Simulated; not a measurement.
Body-centred tetragonal In was calculated with PBE (PAW).

Numerical settings: plane-wave cutoff 520 eV, 28×28×28 k mesh, Fermi–Dirac smearing of the program's default width, scalar-relativistic PAW data made under PBE.

Computed at the level's own relaxed cell.

Hill averages of the elastic tensor: K = 35.5 GPa, G = 5.0 GPa. Volume 27.467 Å³/atom, mean atomic mass 114.818 u.

Task: Work out the density, the sound velocities of a polycrystal and the elastic Debye temperature at this level.

Result: ρ = 1.66054 × 114.818/27.467 = 6.941 g/cm³. v_l = √[(K + 4G/3)/ρ] = 2.465 km/s and v_t = √(G/ρ) = 0.849 km/s. The mean follows from 3/v_m³ = 1/v_l³ + 2/v_t³: v_m = 0.965 km/s. Θ_D = (ħ/k_B) v_m (6π²/V)^(1/3) = 76.38 K Å s/km × 0.965 × 1.2919 Å⁻¹ = 95 K, counting all atoms of the cell.
